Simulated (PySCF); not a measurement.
CH$_{3}$F, triplet, at the geometry of the source list (a higher spin typed on purpose: for a closed-shell molecule this is an excited state) (in this run its highest filled SCF level lies above zero, so its values depend strongly on the basis, on diffuse functions most of all). Base run: PBE/cc-pVDZ in PySCF.

Input for PySCF:
```python
from pyscf import gto, scf, dft

mol = gto.M(
    atom='''
C    -0.06860000    0.01030000    0.00720000
F     1.27240000   -0.19110000   -0.13290000
H    -0.32610000   -0.14440000    1.05580000
H    -0.29090000    1.03300000   -0.30030000
H    -0.58680000   -0.70780000   -0.62980000
''',
    basis='cc-pvdz',
    spin=2,
    verbose=4,
)

mf = dft.UKS(mol)
mf.xc = 'pbe'
mf.kernel()
```

Variants of this job, named by their change:

| change | ΔE vs base (µEh) | fitting functions | dipole (D) |
|---|---|---|---|
| base | 0.0 | - | 0.50 |
| auxbasis = def2-tzvp-ri | -291 | 197 | 0.50 |
| auxbasis = cc-pvtz-jkfit | -135 | 248 | 0.50 |
| auxbasis = def2-universal-jfit | -569 | 131 | 0.50 |
| auxbasis = even-tempered beta=3.0 | -894 | 212 | 0.50 |
| auxbasis = def2-svp-ri | -6906 | 138 | 0.50 |
| auxbasis = def2-universal-jkfit | -53.2 | 206 | 0.50 |
| auxbasis = even-tempered beta=2.0 | -141 | 312 | 0.50 |
| auxbasis = default (with mf = mf.density_fit()) | -184 | 209 | 0.50 |
| auxbasis = cc-pvqz-jkfit | -54.1 | 365 | 0.50 |

A fitting set is made for a task (jfit for Coulomb, jkfit for Coulomb and exchange, ri for correlation) and for a family of orbital bases.

Open shells are given as the SCF converged; they aren't shown to be the lowest states, and a large step between rows can be another state.
